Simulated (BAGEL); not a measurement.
**HF/6-31G(d) (density fitting with cc-pvqz-jkfit, spherical functions) run of C6H12 (2,3-dimethyl-1-butene)**

What is the vertical ionisation energy of C6H12 (2,3-dimethyl-1-butene) at HF/6-31G* (density fitting with cc-pvqz-jkfit, spherical functions)? 

Program for the calculation: BAGEL 1.2.2.

2 further runs of the same task are left out: 2 set aside as unsound or not needed.

### Step 1. The system as given

C6H12 has 18 atoms, charge 0, and is taken as a singlet. SMILES: `C=C(C)C(C)C`. Geometry: relaxed at PBE0-D4/def2-TZVP. This is one conformer, not always the lowest.

Some bond lengths: C1–C2 1.329 Å, C2–C3 1.497 Å, C2–C4 1.510 Å, C4–C5 1.527 Å, C4–C6 1.527 Å, C1–H7 1.085 Å, C1–H8 1.085 Å, C3–H9 1.094 Å, C3–H10 1.094 Å, C3–H11 1.090 Å, C4–H12 1.096 Å, C5–H13 1.093 Å, C5–H14 1.092 Å, C5–H15 1.093 Å, C6–H16 1.092 Å, C6–H17 1.093 Å. Some angles: C1–C2–C3 121.4°, C1–C2–C4 120.8°, C3–C2–C4 117.8°, C2–C4–C5 111.9°, C2–C4–C6 112.0°, C5–C4–C6 110.6°, C2–C1–H7 121.3°, C2–C1–H8 121.6°, C2–C3–H9 111.4°, C2–C3–H10 111.4°.

### Step 2. The energy at HF/6-31G(d) (density fitting with cc-pvqz-jkfit, spherical functions)

Contents of calc.json:

```json
{ "bagel" : [

{
  "title" : "molecule",
  "basis" : "6-31gs.json",
  "df_basis" : "cc-pvqz-jkfit",
  "angstrom" : true,
  "geometry" : [
    { "atom" : "C", "xyz" : [   -0.854110,   -1.757680,    0.913020 ] },
    { "atom" : "C", "xyz" : [   -0.088500,   -0.734200,    0.547270 ] },
    { "atom" : "C", "xyz" : [    1.251990,   -0.501070,    1.172330 ] },
    { "atom" : "C", "xyz" : [   -0.547120,    0.233270,   -0.517220 ] },
    { "atom" : "C", "xyz" : [    0.365410,    0.208360,   -1.740940 ] },
    { "atom" : "C", "xyz" : [   -0.683690,    1.654350,    0.023340 ] },
    { "atom" : "H", "xyz" : [   -1.825860,   -1.925650,    0.460570 ] },
    { "atom" : "H", "xyz" : [   -0.536660,   -2.461240,    1.675310 ] },
    { "atom" : "H", "xyz" : [    1.298630,    0.475830,    1.662710 ] },
    { "atom" : "H", "xyz" : [    2.049800,   -0.516180,    0.423850 ] },
    { "atom" : "H", "xyz" : [    1.474320,   -1.264540,    1.918470 ] },
    { "atom" : "H", "xyz" : [   -1.540990,   -0.099640,   -0.835970 ] },
    { "atom" : "H", "xyz" : [   -0.040770,    0.843910,   -2.531990 ] },
    { "atom" : "H", "xyz" : [    0.469000,   -0.804210,   -2.137250 ] },
    { "atom" : "H", "xyz" : [    1.364340,    0.583160,   -1.502310 ] },
    { "atom" : "H", "xyz" : [   -1.333150,    1.684020,    0.901120 ] },
    { "atom" : "H", "xyz" : [    0.287550,    2.069250,    0.305800 ] },
    { "atom" : "H", "xyz" : [   -1.110220,    2.312250,   -0.738120 ] }
  ]
},
{
  "title" : "hf"
},
{
  "title" : "print",
  "file" : "orbitals.molden",
  "orbitals" : true
}

]}
```

The basis set 6-31G* is read from a file made from the Basis Set Exchange's data (not shown).

Command:

```
$ BAGEL_NUM_THREADS=1 BAGEL calc.json > calc.out
```

Log:

```text
* using 1 threads per process

  ===============================================================
  ===============================================================

  *** Geometry ***

  { "atom" : "C", "xyz" : [     -1.614034,     -3.321534,      1.725358 ] },
  { "atom" : "C", "xyz" : [     -0.167241,     -1.387437,      1.034190 ] },
  { "atom" : "C", "xyz" : [      2.365918,     -0.946885,      2.215383 ] },
  { "atom" : "C", "xyz" : [     -1.033907,      0.440816,     -0.977404 ] },
  { "atom" : "C", "xyz" : [      0.690525,      0.393743,     -3.289900 ] },
  { "atom" : "C", "xyz" : [     -1.291987,      3.126268,      0.044106 ] },
  { "atom" : "H", "xyz" : [     -3.450375,     -3.638951,      0.870351 ] },
  { "atom" : "H", "xyz" : [     -1.014140,     -4.651070,      3.165877 ] },
  { "atom" : "H", "xyz" : [      2.454055,      0.899188,      3.142067 ] },
  { "atom" : "H", "xyz" : [      3.873561,     -0.975439,      0.800960 ] },
  { "atom" : "H", "xyz" : [      2.786061,     -2.389634,      3.625383 ] },
  { "atom" : "H", "xyz" : [     -2.912049,     -0.188292,     -1.579754 ] },
  { "atom" : "H", "xyz" : [     -0.077044,      1.594759,     -4.784768 ] },
  { "atom" : "H", "xyz" : [      0.886282,     -1.519737,     -4.038817 ] },
  { "atom" : "H", "xyz" : [      2.578229,      1.102013,     -2.838954 ] },
  { "atom" : "H", "xyz" : [     -2.519288,      3.182337,      1.702870 ] },
  { "atom" : "H", "xyz" : [      0.543391,      3.910316,      0.577878 ] },
  { "atom" : "H", "xyz" : [     -2.098012,      4.369519,     -1.394845 ] },

  Number of auxiliary basis functions:     1248

  Since a DF basis is specified, we compute 2- and 3-index integrals:
    o Being stored without compression. Storage requirement is 0.116 GB

  Number of basis functions:      108
  Number of electrons      :       48

    * METHOD: MOLECULE                             1.85

  *** RHF ***

  === Nuclear Repulsion ===
   244.8820938951

      * DIIS with orbital gradients will be used.

  === RHF iteration (6-31gs.json) ===
      0       -234.00091396          0.01322350           0.29
      1       -234.15599029          0.00419791           0.32
      2       -234.17280957          0.00152036           0.29
      3       -234.17480229          0.00031518           0.29
      4       -234.17489097          0.00007435           0.29
      5       -234.17489748          0.00001403           0.29
      6       -234.17489790          0.00000712           0.30
      7       -234.17489799          0.00000264           0.31
      8       -234.17489801          0.00000065           0.31
      9       -234.17489801          0.00000016           0.29
     10       -234.17489801          0.00000004           0.29
     11       -234.17489801          0.00000001           0.29
     12       -234.17489801          0.00000000           0.29
    * SCF iteration converged.

    * Permanent dipole moment:
           (   -0.080262,    -0.132150,     0.058134) a.u.

    * METHOD: HF                                   4.42

    * METHOD: PRINT                                0.01

  ===============================================================
```

Wall time 6.6 s (1 thread of Intel Xeon 6975P-C (Granite Rapids), shared host); peak memory 0.38 GiB.

### Step 3. The doublet cation, same level

Contents of input.json:

```json
{ "bagel": [

{
  "title": "molecule",
  "basis": "6-31gs.json",
  "df_basis": "cc-pvqz-jkfit",
  "angstrom": "true",
  "geometry": [
    { "atom": "C", "xyz": [      -0.854110,      -1.757680,       0.913020 ] },
    { "atom": "C", "xyz": [      -0.088500,      -0.734200,       0.547270 ] },
    { "atom": "C", "xyz": [       1.251990,      -0.501070,       1.172330 ] },
    { "atom": "C", "xyz": [      -0.547120,       0.233270,      -0.517220 ] },
    { "atom": "C", "xyz": [       0.365410,       0.208360,      -1.740940 ] },
    { "atom": "C", "xyz": [      -0.683690,       1.654350,       0.023340 ] },
    { "atom": "H", "xyz": [      -1.825860,      -1.925650,       0.460570 ] },
    { "atom": "H", "xyz": [      -0.536660,      -2.461240,       1.675310 ] },
    { "atom": "H", "xyz": [       1.298630,       0.475830,       1.662710 ] },
    { "atom": "H", "xyz": [       2.049800,      -0.516180,       0.423850 ] },
    { "atom": "H", "xyz": [       1.474320,      -1.264540,       1.918470 ] },
    { "atom": "H", "xyz": [      -1.540990,      -0.099640,      -0.835970 ] },
    { "atom": "H", "xyz": [      -0.040770,       0.843910,      -2.531990 ] },
    { "atom": "H", "xyz": [       0.469000,      -0.804210,      -2.137250 ] },
    { "atom": "H", "xyz": [       1.364340,       0.583160,      -1.502310 ] },
    { "atom": "H", "xyz": [      -1.333150,       1.684020,       0.901120 ] },
    { "atom": "H", "xyz": [       0.287550,       2.069250,       0.305800 ] },
    { "atom": "H", "xyz": [      -1.110220,       2.312250,      -0.738120 ] }
  ]
},

{
  "title": "uhf",
  "charge": 1,
  "nopen": 1
},

{
  "title": "print",
  "file": "orbitals.molden",
  "orbitals": "true"
}

]}
```

The basis set 6-31G* is read from a file made from the Basis Set Exchange's data (not shown).

Command:

```
$ BAGEL_NUM_THREADS=1 BAGEL input.json > input.out
```

Log:

```text
* using 1 threads per process

  ===============================================================
  ===============================================================

  *** Geometry ***

  { "atom" : "C", "xyz" : [     -1.614034,     -3.321534,      1.725358 ] },
  { "atom" : "C", "xyz" : [     -0.167241,     -1.387437,      1.034190 ] },
  { "atom" : "C", "xyz" : [      2.365918,     -0.946885,      2.215383 ] },
  { "atom" : "C", "xyz" : [     -1.033907,      0.440816,     -0.977404 ] },
  { "atom" : "C", "xyz" : [      0.690525,      0.393743,     -3.289900 ] },
  { "atom" : "C", "xyz" : [     -1.291987,      3.126268,      0.044106 ] },
  { "atom" : "H", "xyz" : [     -3.450375,     -3.638951,      0.870351 ] },
  { "atom" : "H", "xyz" : [     -1.014140,     -4.651070,      3.165877 ] },
  { "atom" : "H", "xyz" : [      2.454055,      0.899188,      3.142067 ] },
  { "atom" : "H", "xyz" : [      3.873561,     -0.975439,      0.800960 ] },
  { "atom" : "H", "xyz" : [      2.786061,     -2.389634,      3.625383 ] },
  { "atom" : "H", "xyz" : [     -2.912049,     -0.188292,     -1.579754 ] },
  { "atom" : "H", "xyz" : [     -0.077044,      1.594759,     -4.784768 ] },
  { "atom" : "H", "xyz" : [      0.886282,     -1.519737,     -4.038817 ] },
  { "atom" : "H", "xyz" : [      2.578229,      1.102013,     -2.838954 ] },
  { "atom" : "H", "xyz" : [     -2.519288,      3.182337,      1.702870 ] },
  { "atom" : "H", "xyz" : [      0.543391,      3.910316,      0.577878 ] },
  { "atom" : "H", "xyz" : [     -2.098012,      4.369519,     -1.394845 ] },

  Number of auxiliary basis functions:     1248

  Since a DF basis is specified, we compute 2- and 3-index integrals:
    o Being stored without compression. Storage requirement is 0.116 GB

  Number of basis functions:      108
  Number of electrons      :       48

    * METHOD: MOLECULE                             1.94

  *** Open-shell HF ***

  === Nuclear Repulsion ===
   244.8820938951

      * DIIS with orbital gradients will be used.

  === UHF iteration (6-31gs.json) ===
      0       -233.72994036          0.02387412           0.57
      1       -233.87049357          0.00799690           0.61
      2       -233.88619765          0.00365579           0.56
      3       -233.88939707          0.00106893           0.56
      4       -233.89014131          0.00030535           0.56
      5       -233.89024862          0.00013178           0.60
      6       -233.89027368          0.00003624           0.57
      7       -233.89027701          0.00002165           0.57
      8       -233.89027861          0.00000830           0.60
      9       -233.89027882          0.00000374           0.56
     10       -233.89027887          0.00000135           0.56
     11       -233.89027888          0.00000053           0.61
     12       -233.89027888          0.00000018           0.57
     13       -233.89027888          0.00000008           0.59
     14       -233.89027888          0.00000003           0.57
     15       -233.89027888          0.00000002           0.56
     16       -233.89027888          0.00000001           0.60
    * SCF iteration converged.

    * S^2 (UHF) is 0.7552

    * Permanent dipole moment:
           (    0.265649,     1.192913,    -0.811466) a.u.

    * METHOD: UHF                                 10.43

    * METHOD: PRINT                                0.01

  ===============================================================
```

Run time: 13 s. Hardware: 1 thread of Intel Xeon 6975P-C (Granite Rapids), shared host; peak memory 0.38 GiB.

### Step 4. Outcome

Level: HF/6-31G* (density fitting with cc-pvqz-jkfit, spherical functions).

```
                                          quantity          value
                       singlet C6H12: total energy  -234.17490 Eh
                      singlet C6H12: dipole moment         0.42 D
                        singlet C6H12: HOMO energy       -9.30 eV
                        singlet C6H12: LUMO energy        5.21 eV
                      singlet C6H12: HOMO–LUMO gap       14.51 eV
                      doublet cation: total energy  -233.89028 Eh
                              doublet cation: ⟨S²⟩          0.755
vertical ionisation energy (to the doublet cation)       7.745 eV
```

What this shows: The vertical ionisation energy comes to 7.74 eV (747 kJ/mol). −ε(HOMO) before ionisation, 9.30 eV, is 1.56 eV above this ionisation energy.
